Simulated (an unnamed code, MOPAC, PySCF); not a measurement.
Pair of molecules: H2O (SMILES O) (first 3 atoms) with H2O (SMILES O); geometry from B3LYP-D3(BJ)/def2-TZVP.
(charge 0, multiplicity 1):
```xyz
6

O     -0.092     0.246     0.605
H      0.778     0.273     0.192
H     -0.551    -0.498     0.199
O      0.270    -0.368     3.412
H      0.109    -0.092     2.495
H     -0.126     0.317     3.958
```

| level | interaction energy (kJ/mol) | minus MP2/CBS(aug-cc-pVTZ, aug-cc-pVQZ) + ΔCCSD(T)/aug-cc-pVTZ | cost |
|---|---|---|---|
| PM6 | -16.8 | 4.4 | - |
| HF/STO-3G (no counterpoise) | -23.7 | -2.5 | - |
| HF/aug-cc-pVDZ | -15.0 | 6.2 | - |
| HF/aug-cc-pVTZ | -15.0 | 6.3 | - |
| HF/aug-cc-pVQZ | -15.1 | 6.1 | - |
| PBE-D3(BJ)/def2-TZVPPD | -22.8 | -1.5 | ×1 |
| BLYP/def2-TZVPPD | -17.0 | 4.3 | ×0.9 |
| revPBE-D3(BJ)/def2-TZVPPD | -18.4 | 2.8 | ×0.9 |
| B3LYP/6-31G* (no counterpoise) | -31.1 | -9.8 | - |
| BHLYP/def2-TZVPPD | -21.1 | 0.1 | ×1 |
| CAM-B3LYP-D4/def2-TZVPPD | -23.5 | -2.2 | ×2 |
| SCS-MP2/aug-cc-pVTZ | -17.9 | 3.3 | - |
| CCSD(T)/aug-cc-pVDZ | -18.3 | 2.9 | ×3 |
| MP2/CBS(aug-cc-pVTZ, aug-cc-pVQZ) + ΔCCSD(T)/aug-cc-pVTZ | -21.2 | 0.0 | ×50 |

 The comparison column counts from a level with limits of its own.

The rows run from -31.1 (B3LYP/6-31G* (no counterpoise)) to -15.0 kJ/mol (HF/aug-cc-pVTZ).

Counterpoise-corrected where a basis set is named; no monomer relaxation. Rows marked so take none.

Frozen-core correlation. CBS: X⁻³ extrapolation of the correlation energy, Hartree–Fock from the larger set. Rows in 6-31G*, STO-3G carry no dispersion term and start afresh at each structure (6-31G* with six Cartesian d functions). The state that PM6 reach isn't checked.

Codes used: unnamed code (Gaussian orbitals); MOPAC for PM6 (differences of heats of formation); PySCF for 6-31G* rows, STO-3G rows, the dispersion terms.

Costs are rough ratios of core time to PBE/def2-TZVPPD (about 1.4 s over the structures, on one shared machine); a dash marks a level with no comparable run of its own.

The unnamed code is a first-principles code.
